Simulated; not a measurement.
Input:

```yaml
crystal:
  periodic: [false, false, false]
  atoms:
    - { symbol: C, position_ang: [-0.138, -0.0532, -0.3855] }
    - { symbol: Cl, position_ang: [1.3491, -0.0349, -1.1771] }
    - { symbol: Cl, position_ang: [-0.8786, -1.5536, -0.1659] }
    - { symbol: H, position_ang: [-0.5795, 0.9073, 0.0884] }
    - { symbol: Cl, position_ang: [0.247, 0.7345, 1.6401] }
magnetization:
  spin_polarized: true
basis:
  gaussian: { orbitals: def2-SVP }
hamiltonian:
  xc: hf
relax:
  f_tol: 0.15
  max_steps: 25
  restrain:
    - { distance: [0, 3], at: 1.07, k: 30.0 }
    - { distance: [0, 4], at: 1.78, k: 30.0 }
    - { distance: [3, 4], at: 2.63, k: 30.0 }
```

Launched with:

```bash
$ dft run input.yaml --threads 2 --pin off --max-ram 3072MiB --backend cpu --events-out ev --progress --plain --runs-dir out
```

Hardware: 2 threads of Arm Neoverse V2 (shared host).

Question: Roughly how long does this run take, and how much memory?

Answer: 6.4 s, with a peak of 0.19 GiB, for 5 ionic steps.
